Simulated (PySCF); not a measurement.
The multiplicity was assumed; other spin states weren't computed. The geometry has D6 symmetry (within 0.05 Å) and had no frequency check at the DFT level, so a distortion to lower symmetry isn't ruled out.

Delta-SCF ions had no search for a lower state. Excitations are Tamm–Dancoff values on a coarser integration grid. The basis has no diffuse functions, so Rydberg states are missing or too high.

C24 cage (charge 0, multiplicity 1)

Computed with PBE0-D3(BJ)/def2-SVP // CAM-B3LYP-D3(BJ)/def2-SVP run with PySCF.

```yaml
HOMO: -6.25 eV
dipole_moment: 0.00 D
LUMO: -4.09 eV
HOMO–LUMO gap: 2.16 eV
S1 excitation (TDA): 1.14 eV
S1 oscillator strength: 0.000
T1 excitation (TDA): 0.60 eV
S1–T1 gap (TDA): 0.54 eV
vertical ionisation energy (Delta-SCF): 7.76 eV
vertical electron affinity (Delta-SCF): 2.57 eV
total_energy: -24823.73 eV
cost: very roughly 22 core-minutes
```

Bonds (Å): C1–C2 1.529, C1–C3 1.464, C1–C6 1.357, C2–C5 1.419, C2–C7 1.419, C3–C4 1.357, C3–C9 1.529, C4–C5 1.529, C4–C11 1.464, C5–C13 1.419, C6–C8 1.464, C6–C10 1.529, C7–C8 1.529, C7–C15 1.419, C8–C17 1.357, C9–C10 1.419, C9–C12 1.419, C10–C19 1.419, C11–C12 1.529, C11–C14 1.357, C12–C20 1.419, C13–C14 1.529, C13–C16 1.419, C14–C22 1.464, C15–C16 1.419, C15–C18 1.529, C16–C23 1.529, C17–C18 1.464, C17–C19 1.529, C18–C24 1.357, C19–C21 1.419, C20–C21 1.419, C20–C22 1.529, C21–C24 1.529, C22–C23 1.357, C23–C24 1.464. Bond angles (°): C2–C1–C3 107.3, C2–C1–C6 109.6, C3–C1–C6 108.9, C1–C2–C5 106.0, C1–C2–C7 107.3, C5–C2–C7 120.0, C1–C3–C4 108.9, C1–C3–C9 107.3, C4–C3–C9 109.6, C3–C4–C5 109.6, C3–C4–C11 108.9, C5–C4–C11 107.3, C2–C5–C4 107.3, C2–C5–C13 120.0, C4–C5–C13 106.0, C1–C6–C8 108.9, C1–C6–C10 109.6, C8–C6–C10 107.3, C2–C7–C8 106.0, C2–C7–C15 120.0, C8–C7–C15 107.3, C6–C8–C7 107.3, C6–C8–C17 108.9, C7–C8–C17 109.6, C3–C9–C10 106.0, C3–C9–C12 107.3, C10–C9–C12 120.0, C6–C10–C9 107.3, C6–C10–C19 106.0, C9–C10–C19 120.0, C4–C11–C12 107.3, C4–C11–C14 108.9, C12–C11–C14 109.6, C9–C12–C11 106.0, C9–C12–C20 120.0, C11–C12–C20 107.3, C5–C13–C14 107.3, C5–C13–C16 120.0, C14–C13–C16 106.0, C11–C14–C13 109.6, C11–C14–C22 108.9, C13–C14–C22 107.3, C7–C15–C16 120.0, C7–C15–C18 106.0, C16–C15–C18 107.3, C13–C16–C15 120.0, C13–C16–C23 107.3, C15–C16–C23 106.0, C8–C17–C18 108.9, C8–C17–C19 109.6, C18–C17–C19 107.3, C15–C18–C17 107.3, C15–C18–C24 109.6, C17–C18–C24 108.9, C10–C19–C17 107.3, C10–C19–C21 120.0, C17–C19–C21 106.0, C12–C20–C21 120.0, C12–C20–C22 106.0, C21–C20–C22 107.3, C19–C21–C20 120.0, C19–C21–C24 107.3, C20–C21–C24 106.0, C14–C22–C20 107.3, C14–C22–C23 108.9, C20–C22–C23 109.6, C16–C23–C22 109.6, C16–C23–C24 107.3, C22–C23–C24 108.9, C18–C24–C21 109.6, C18–C24–C23 108.9, C21–C24–C23 107.3.
